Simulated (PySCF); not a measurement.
## Telling isomers of C3H4F2 apart by NMR

- shieldings: GIAO PBE0/pcSseg-1
- PBE0-D3(BJ)/def2-SVP structure
- J couplings at B3LYP/pcJ-1
- run in PySCF
- relativity neglected, rapidly exchanging positions averaged, no solvent model, single conformer

References, each an isolated molecule treated in the same way: ¹H and ¹³C against TMS. Multiplet labels drop J under 1 Hz and among equivalent protons, and merge close values. Unscaled 3J(H,H) run several per cent high. Vicinal couplings that depend on rotamer populations or ring flexing (ring, CH–CH, X–H and H–F types) are those of the one conformer. One-bond C–F couplings are unscaled and too large by tens of Hz. Shifts are as computed. Against solution values, carbons near 30 ppm lie about +2 ppm off and those near 130 ppm about +5 ppm. Of 1211 compounds with measured shifts, 218 miss one by over three times the rms of a fit or turn the order of signals round; such compounds aren't used in these exercises.

(1) Tabulate the signals of `FC1(F)CC1`, `F[C@@H]1C[C@@H]1F`, `F/C=C/CF`, `C=CC(F)F`, `C/C(F)=C\F` and their relative energies.

(2) What is the quickest way to tell C=CC(F)F from C/C(F)=C\F?

(3) What is the quickest way to tell F[C@@H]1C[C@@H]1F from C/C(F)=C\F?

(4) What is the quickest way to tell FC1(F)CC1 from F[C@@H]1C[C@@H]1F?

Answers

(1) 
```json
{"SMILES": "FC1(F)CC1", "carbon types": "1×C 2×CH2", "δC": "113.0, 12.2", "δH": "1.16 (m, 4H)", "E rel. (kcal/mol)": "5.4"}
{"SMILES": "F[C@@H]1C[C@@H]1F", "carbon types": "2×CH 1×CH2", "δC": "68.4, 12.8", "δH": "4.03 (m, 2H), 1.13 (tdt, 1H), 0.81 (tdt, 1H)", "E rel. (kcal/mol)": "16.4"}
{"SMILES": "F/C=C/CF", "carbon types": "2×CH 1×CH2", "δC": "158.3, 112.8, 80.7", "δH": "6.91 (m, 1H), 5.30 (m, 1H), 5.10 (ddt, 2H)", "E rel. (kcal/mol)": "7.7"}
{"SMILES": "C=CC(F)F", "carbon types": "2×CH 1×CH2", "δC": "140.5, 128.1, 115.4", "δH": "6.12 (tq, 1H), 6.09 (m, 1H), 6.03 (m, 1H), 5.78 (m, 1H)", "E rel. (kcal/mol)": "0.0"}
{"SMILES": "C/C(F)=C\\F", "carbon types": "1×C 1×CH 1×CH3", "δC": "160.5, 146.8, 13.4", "δH": "7.28 (ddq, 1H), 2.04 (ddd, 3H)", "E rel. (kcal/mol)": "4.6"}
```

Energies are electronic energies at PBE0/pcSseg-1 on these geometries, without zero-point or thermal terms, each for the one conformer computed, which needn't be the lowest.

(2) Both give the same number of carbon signals, but DEPT or the intensities differ. The first has a terminal =CH2 carbon at 128.1 ppm, the second a fully substituted alkene carbon (C) at 160.5 ppm. Their most deshielded carbons lie at 140.5 and 160.5 ppm. In the proton spectra the most deshielded non-exchanging signals are 6.12 (tq, J = 63.6, 1.9 Hz, 1H) and 7.28 (ddq, J = 85.1, 2.8, 2.0 Hz, 1H).

(3) Count the carbon signals: 2 against 3. The first has a three-membered-ring carbon (CH) at 68.4 ppm, the second a fully substituted alkene carbon (C) at 160.5 ppm. In the proton spectra the most deshielded non-exchanging signals are 4.03 (m, 2H) and 7.28 (ddq, J = 85.1, 2.8, 2.0 Hz, 1H).

(4) Both give the same number of carbon signals, but DEPT or the intensities differ. The first has a three-membered-ring carbon (C) at 113.0 ppm, the second a three-membered-ring carbon (CH) at 68.4 ppm. In the proton spectra the most deshielded non-exchanging signals are 1.16 (m, 4H) and 4.03 (m, 2H).

Wall-clock times with 9 atoms in the input: PBE0/pcSseg-1 NMR shielding (5 runs), 4.5 to 7.5 s each; B3LYP/pcJ-1 indirect spin-spin coupling (5 runs), 16 to 24 s each. They ran on one thread of Arm Neoverse V1 (where recorded). The times give a sense of scale, and aren't a controlled comparison. Some hosts were shared with other jobs.
